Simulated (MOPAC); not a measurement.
# CH5AlO (SMILES [CH3][AlH][OH]), step by step, part 2 of 2

MOPAC 23.2.5.

## 5. Base: a transition-state search at PM6-DH+ (run 4)

job.mop

```
PM6-DH+ CYCLES=150 TS GNORM=0.1 THREADS=1 AUX(PRECISION=6)
job CH5AlO

C -0.616548 1 0.490941 1 0.152511 1
Al 0.807890 1 0.338500 1 -0.887529 1
O 0.707783 1 -1.913078 1 1.003557 1
H -0.646049 1 1.223916 1 0.921224 1
H 0.308523 1 -1.162078 1 1.476778 1
H -1.509618 1 -0.035169 1 -0.081877 1
H 2.067399 1 0.167430 1 -1.766682 1
H -0.020667 1 -2.372813 1 0.601967 1
```

Launch:

```bash
$ mopac job.mop
```

job.out:

```text
MOPAC v23.2.5
PM6-DH+ CALCULATION RESULTS
[...]
 *  GNORM      - EXIT WHEN GRADIENT NORM DROPS BELOW 0.100
[...]
           Empirical Formula: C H5 O Al  =     8 atoms
      MOLECULAR POINT GROUP   :   C1
[...]
          *                 WARNING                   *
          *                                           *
[...]
          *              END OF WARNING               *
          *                                           *
[...]
 CYCLE:     1 TIME:   0.055 TIME LEFT:  2.00D  GRAD.:     3.340 HEAT:  38.70957
[...]
 CYCLE:    79 TIME:   0.000 TIME LEFT:  2.00D  GRAD.:     0.879 HEAT:  38.35974
[...]
     SCF FIELD WAS ACHIEVED
[...]
          FINAL HEAT OF FORMATION =         38.36587 KCAL/MOL =     160.52280 KJ/MOL
          COSMO AREA              =        110.82 SQUARE ANGSTROMS
          COSMO VOLUME            =         96.66 CUBIC ANGSTROMS
          GRADIENT NORM           =          0.13903          =       0.04915 PER ATOM
          IONIZATION POTENTIAL    =          7.571208 EV
          HOMO LUMO ENERGIES (EV) =         -7.571  0.806
          NO. OF FILLED LEVELS    =          9
          MOLECULAR WEIGHT        =         60.0314         POINT GROUP:  C1
[...]
                             CARTESIAN COORDINATES
   1    C       -0.618950686     0.537635112     0.154299958
   2   Al        0.799274225     0.347776110    -0.892419884
   3    O        0.718267220    -1.888677472     1.001337405
   4    H       -0.562680104     1.150502225     1.021610850
   5    H        0.018065471    -1.237631808     1.237498405
   6    H       -1.571866350     0.194621015    -0.167116442
   7    H        2.043263272     0.126635213    -1.784291911
   8    H        0.283906396    -2.719243886     0.871682152
           Empirical Formula: C H5 O Al  =     8 atoms
      MOLECULAR POINT GROUP   :   C1
[...]
              NET ATOMIC CHARGES AND DIPOLE CONTRIBUTIONS
  ATOM NO.   TYPE          CHARGE      No. of ELECS.   s-Pop       p-Pop       d-Pop
    1          C          -0.848297        4.8483     1.13398     3.71431
    2         Al           0.540519        2.4595     1.09121     1.33934     0.02894
    3          O          -0.665246        6.6652     1.77455     4.89070
    4          H           0.174922        0.8251     0.82508
    5          H           0.343503        0.6565     0.65650
    6          H           0.172423        0.8276     0.82758
    7          H          -0.018253        1.0183     1.01825
    8          H           0.300428        0.6996     0.69957
 DIPOLE           X         Y         Z       TOTAL
 POINT-CHG.     0.788    -0.102    -1.969     2.123
 HYBRID        -0.261     0.010    -0.118     0.286
 SUM            0.527    -0.092    -2.088     2.155
[...]
 * JOB ENDED NORMALLY *
[...]
```

Run time: 0.38 s. Hardware: 1 thread of Arm Neoverse N1, shared host.

Step by step:

```csv
step,energy from the first frame kept (eV),largest force (eV/Å)
0,0.0000,0.0875
4,-0.0087,0.2920
8,-0.0135,0.0646
12,-0.0146,0.0506
16,-0.0148,0.0121
20,-0.0148,0.0225
24,-0.0146,0.0631
28,-0.0147,0.0658
32,-0.0147,0.0712
36,-0.0147,0.0565
40,-0.0149,0.0102
44,-0.0149,0.0135
48,-0.0149,0.0045
52,-0.0149,0.0079
56,-0.0149,0.0172
60,-0.0155,0.0212
64,-0.0154,0.0222
68,-0.0151,0.0567
72,-0.0152,0.0808
76,-0.0149,0.0311
80,-0.0152,0.0247
84,-0.0152,0.0209
86,-0.0152,0.0228
```

After the run. Bond lengths: C1–Al2 1.773 Å, C1–H4 1.063 Å, O3–H5 0.985 Å, C1–H6 1.063 Å, Al2–H7 1.547 Å, O3–H8 0.946 Å. Angles: C1–Al2–H7 177.8°, Al2–C1–H4 120.1°, Al2–C1–H6 120.3°, H4–C1–H6 118.7°, H5–O3–H8 106.7°.

## 6. Base: vibrational wavenumbers at PM6-DH+ (run 5)

run.mop

```
PM6-DH+ FORCE AUX(PRECISION=6) THREADS=1
CH5AlO charge 0

C     -0.618951 1     0.537635 1     0.154300 1
Al     0.799274 1     0.347776 1    -0.892420 1
O      0.718267 1    -1.888677 1     1.001337 1
H     -0.562680 1     1.150502 1     1.021611 1
H      0.018065 1    -1.237632 1     1.237498 1
H     -1.571866 1     0.194621 1    -0.167116 1
H      2.043263 1     0.126635 1    -1.784292 1
H      0.283906 1    -2.719244 1     0.871682 1
```

Launch:

```bash
$ mopac run.mop
```

run.out:

```text
MOPAC v23.2.5
PM6-DH+ CALCULATION RESULTS
[...]
           Empirical Formula: C H5 O Al  =     8 atoms
      MOLECULAR POINT GROUP   :   C1
[...]
          *                 WARNING                   *
          *                                           *
[...]
          *              END OF WARNING               *
          *                                           *
[...]
 DIPOLE           X         Y         Z       TOTAL
 POINT-CHG.     1.804    -0.671     0.897     2.123
 HYBRID        -0.140    -0.128     0.215     0.286
 SUM            1.664    -0.800     1.112     2.155
          GRADIENT NORM =   0.13024
[...]
         ENERGY IS NOT MEANINGFULL. ZERO POINT ENERGY PRINTED
[...]
 FREQUENCY           -92.45         O 3 -- H 5         +43.2% (-99.9%)      1.9%
[...]
 FREQUENCY           107.36         O 3 -- H 8         +52.8% (263.2%)      0.1%
[...]
 FREQUENCY          2578.84         O 3 -- H 8         +93.4% ( 92.8%)     96.5%
[...]
 FREQUENCY          2642.32         Al2 -- H 7         +99.4% ( 99.9%)    100.0%
[...]
 FREQUENCY          2778.61         C 1 -- H 4         +51.8% ( 74.0%)     98.8%
[...]
 FREQUENCY          2816.05         C 1 -- H 6         +52.3% ( 71.0%)     96.5%
[...]
           FORCE CONSTANT IN CARTESIAN COORDINATES (Millidynes/A)
    ATOM   CHEMICAL       X               Y               Z
   NUMBER   SYMBOL  FORCE CONSTANT  FORCE CONSTANT  FORCE CONSTANT
      1       C        8.655349        0.834508        6.089806
      2      Al       11.175586        0.313765        0.875185
      3       O        2.249590        2.418103        2.290848
      4       H        1.692496        0.183833        3.274090
      5       H        2.054745        1.399476        0.622311
      6       H        1.702838        0.190223        3.259704
      7       H        3.981540        0.118247        0.131017
      8       H        0.482979        1.536737        2.220570
[...]
 * JOB ENDED NORMALLY *
[...]
```

Run time: 0.18 s. Hardware: 1 thread of Arm Neoverse N1, shared host.

## 7. Base: a reaction path at PM6-DH+ (path step 0.1 angstrom) (run 6)

job.mop

```
PM6-DH+ CYCLES=60 X-PRIORITY=0.1 CHARGE=0 IRC=1* AUX(PRECISION=6) T=10M THREADS=1
CH5AlO irc

C     -0.618951 +1     0.537635 +1     0.154300 +1
Al     0.799274 +1     0.347776 +1    -0.892420 +1
O      0.718267 +1    -1.888677 +1     1.001337 +1
H     -0.562680 +1     1.150502 +1     1.021611 +1
H      0.018065 +1    -1.237632 +1     1.237498 +1
H     -1.571866 +1     0.194621 +1    -0.167116 +1
H      2.043263 +1     0.126635 +1    -1.784292 +1
H      0.283906 +1    -2.719244 +1     0.871682 +1
```

Launch:

```bash
$ mopac job.mop
```

job.out:

```text
MOPAC v23.2.5
PM6-DH+ CALCULATION RESULTS

 *  PM6-DH+    - CORRECT DISPERSION AND HYDROGEN BOND TERMS USING PM6-DH+
 *
 *
 *
 *                 CHARGE ON SYSTEM = 0
 *
 *
 *
 *  IRC=N      - INTRINSIC REACTION COORDINATE  1 DEFINED
 *  THREADS=1  - MULTI-THREADING NOT USED
 *  CYCLES=    - DO A MAXIMUM OF 60 STEPS
 *  AUX        - OUTPUT AUXILIARY INFORMATION
 *  X-PRIOR    - GEOMETRY CHANGES TAKE PRIORITY IN DRC
PM6-DH+ CYCLES=60 X-PRIORITY=0.1 CHARGE=0 IRC=1* AUX(PRECISION=6) T=10M THREADS=1
 CH5AlO irc

   ATOM   CHEMICAL          X               Y               Z
  NUMBER   SYMBOL      (ANGSTROMS)     (ANGSTROMS)     (ANGSTROMS)

     1       C         -0.61895100  *   0.53763500  *   0.15430000  *
     2      Al          0.79927400  *   0.34777600  *  -0.89242000  *
     3       O          0.71826700  *  -1.88867700  *   1.00133700  *
[... 4 lines of this table left out ...]
     8       H          0.28390600  *  -2.71924400  *   0.87168200  *

          CARTESIAN COORDINATES

    NO.       ATOM           X           Y           Z

[... 16 lines left out ...]
          *                 WARNING                   *
[... 7 lines left out ...]
          *              END OF WARNING               *
[... 3 lines left out ...]
          HEAT OF FORMATION =      38.365872 KCALS/MOLE
 DIPOLE           X         Y         Z       TOTAL
[... 6 lines left out ...]
          MOLECULAR WEIGHT =   60.03
[... 36 lines left out ...]
 GEOMETRY PRIORITY, STEP = 0.1000 ANGSTROMS

     POINT   POTENTIAL  +  ENERGY LOST   =   TOTAL      ERROR    REF%   MOVEMENT
       1      38.36587      0.00000         38.36587   0.00000     1   %  0.0000

 IRC CALCULATION COMPLETE
```

Wall time 0.22 s (1 thread of Arm Neoverse N1, shared host).

The program stopped with an error.

## 8. What came out

This closing draws on all 2 parts.

| quantity | value |
| --- | --- |
| run 1, PM6-DH+: dipole moment | 1.78 D |
| run 1, PM6-DH+: HOMO energy | -11.01 eV |
| run 1, PM6-DH+: LUMO energy | 1.74 eV |
| run 1, PM6-DH+: HOMO–LUMO gap | 12.74 eV |
| run 1, PM6-DH+: heat of formation | -47.9 kcal/mol |
| base, run 2: dipole moment | 4.36 D |
| base, run 2: HOMO energy | -7.96 eV |
| base, run 2: LUMO energy | 0.45 eV |
| base, run 2: HOMO–LUMO gap | 8.41 eV |
| base, run 2: heat of formation | 38.0 kcal/mol |
| run 3, PM6-DH+: dipole moment | 2.24 D |
| run 3, PM6-DH+: HOMO energy | -7.61 eV |
| run 3, PM6-DH+: LUMO energy | 0.73 eV |
| run 3, PM6-DH+: HOMO–LUMO gap | 8.34 eV |
| run 3, PM6-DH+: heat of formation | 38.7 kcal/mol |
| run 3, PM6-DH+: largest force on an atom | 0.095 eV/Å |
| base, run 4: dipole moment | 2.16 D |
| base, run 4: HOMO energy | -7.57 eV |
| base, run 4: LUMO energy | 0.81 eV |
| base, run 4: HOMO–LUMO gap | 8.38 eV |
| base, run 4: heat of formation | 38.4 kcal/mol |
| base, run 5: heat of formation | 38.4 kcal/mol |
| base, run 5: lowest harmonic wavenumber | 92i cm⁻¹ (imaginary) |
| base, run 5: highest harmonic wavenumber | 2816 cm⁻¹ |
| base, run 6 | no result (crashed) |

The optimisation (run 1, PM6-DH+) took 18 steps and changed the energy by -0.100 eV. The optimisation (base, run 2) took 118 steps and changed the energy by -18.983 eV. Bonds broke or formed on the way. The optimisation (base, run 4) stopped short of its gradient threshold. 1 of the 6 runs did not end normally.
